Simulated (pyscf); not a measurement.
cyclic C₃H₃F₃ (SMILES FC1CC1(F)F) → H₂C=CH–F + F–C:–F [singlet], a cycloreversion (singlet surface; C–C, C–C broken, none formed). Optimised with ωB97X-D3(BJ)/def2-SVP in PySCF. Energies in kcal/mol from the reactant's lowest minimum found.

Small-basis levels: PySCF, no dispersion term, spherical d functions. AM1 to PM7: differences of heats of formation from MOPAC. GFN2-xTB: tblite. Cost: rough CPU time at the saddle relative to B3LYP/6-31G*, from one job on a shared machine.

```tsv
level	barrier	reaction energy	cost
HF/STO-3G	80.4	+57.5	0.05
HF/6-31G*	70.8	+39.1	0.1
PBE/6-31G*	48.7	+51.3	2
M06-2X/6-31G*	60.9	+52.5	3
PBE/def2-SVP	50.9	+52.5	2
GFN2-xTB	55.9	+78.3	–
AM1	34.9	+15.8	–
ωB97M-D3(BJ)/def2-TZVP	57.2	+42.1	–
```

Against the last row the barrier runs from -22.3 (AM1) to +23.1 kcal/mol (HF/STO-3G). At PBE/6-31G*, PBE/def2-SVP, GFN2-xTB this geometry lies under one side, so the entry may be no barrier of that level: it is a single point on another level's saddle. ωB97M-D3(BJ)/def2-TZVP has limits of its own. cyclic C₃H₃F₃ (SMILES FC1CC1(F)F) lies 14.6 kcal/mol over its isomer H₂C=C(F)–CH(F)–F (electronic energy, ωB97M-D3(BJ)). One saddle was located; it need not be the lowest between these sides. One closed-shell reference is unstable to symmetry breaking; treat the single-reference values with care.
